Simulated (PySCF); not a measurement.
## Simulated characterisation data

Theory: PBE0/pcSseg-1 with gauge-including orbitals, structure optimised with GFN2-xTB, J couplings at B3LYP/pcJ-1, in PySCF 2.14 (a single conformation, equivalent nuclei averaged, gas phase, non-relativistic).

Chemical shifts δ = σref − σ; TMS for ¹H, ¹³C, all at this level. Multiplet labels drop J under 1 Hz and among equivalent protons, and merge close values. Unscaled 3J(H,H) run several per cent high. Splittings of carbon signals by F and P are missing where no couplings were computed. Where no couplings were computed, multiplicities follow the n + 1 count of equivalent neighbours, and m marks all less simple cases (inequivalent or close neighbours, rings, F or P nearby). One-bond C–F couplings are unscaled and too large by tens of Hz. Shifts are as computed. Against solution values, carbons near 30 ppm lie about +3 ppm off and those near 130 ppm about +5 ppm. Of 1211 compounds with measured shifts, 218 miss one by over three times the rms of a fit or turn the order of signals round; such compounds aren't used in these exercises. OH and NH positions are gas-phase values without hydrogen bonding to other molecules.

Compound 1 (C6H7N3Si). ¹H NMR (600 MHz, computed): δ 11.42 (br s, 1H), 8.60 (d, 1H), 7.97 (d, 1H), 7.72 (m, 1H), 4.80 (s, 3H). ¹³C{¹H} NMR (computed): δ 147.3, 145.0, 140.2, 129.0, 127.8, 113.3. Structure: SMILES [SiH3]c1cccc2nn[nH]c12.

Compound 2 (C2H2FN). ¹H NMR (600 MHz, computed): δ 5.26 (d, J = 52.7 Hz, 2H). ¹³C{¹H} NMR (computed): δ 119.0 (d, J = 22.0 Hz), 69.2 (d, J = 239.1 Hz). Structure: fluoroacetonitrile.

Compound 3 (C6H2F3OP). ¹H NMR (600 MHz, computed): δ 7.84 (m, 1H), 3.23 (s, 1H). ¹³C{¹H} NMR (computed): δ 189.8, 151.8, 143.7, 129.5, 94.7, 77.6. Structure: SMILES C1(C(F)(F)F)=PC=C(C#C)O1.

Compound 4 (C4H10O4Si2). ¹H NMR (600 MHz, computed): δ 6.70 (m, 1H), 4.95 (m, 1H), 4.59 (m, 1H), 3.51 (s, 3H), 2.74 (br s, 1H), 2.10 (s, 3H). ¹³C{¹H} NMR (computed): δ 177.8 (C), 149.9 (CH), 101.5 (CH2), 23.9 (CH3). Structure: SMILES C=CO[Si@@](O)([SiH3])OC(C)=O.

Wall time of the runs: B3LYP/pcJ-1 indirect spin-spin coupling (6 atoms), 8.5 s; PBE0/pcSseg-1 NMR shielding (4 runs, 6 to 20 atoms), 3.9 s to 2.1 min each. They ran on one thread of Arm Neoverse V1 (where recorded). Each time covers all that its run computed. Some hosts were shared with other jobs, which can slow a run.
